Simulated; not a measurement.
Black phosphorus: smallest direct gap on the k points sampled by level of theory

No measured value is used here.

```csv
level (code),value (eV),cell (Å³/atom)
PBE,0.14,21.35
rVV10,0.03,20.43
r²SCAN-D4,0.02,19.69
PBE0,0.73,18.97
Hartree–Fock,7.06,28.76
```

Computed values are for a static lattice.  PBE, rVV10, Hartree–Fock: the relaxed cell lies over 5 % above the published volume, so the gap is that of an expanded crystal. rVV10, r²SCAN-D4: the gap is so small that the bands may touch or cross between the sampled k points. PBE, Hartree–Fock: the cell comes from a level without a dispersion term, which matters for the spacing of layers, chains or molecules. Values are at the level's own relaxed cell; PBE0 at the measured cell (atoms relaxed with PBEsol). Cutoffs and k meshes differ between the levels. The program's density-functional and Hartree–Fock values are scalar-relativistic unless marked +SOC, with PAW data made under PBE.

The program is a code for electronic structure.
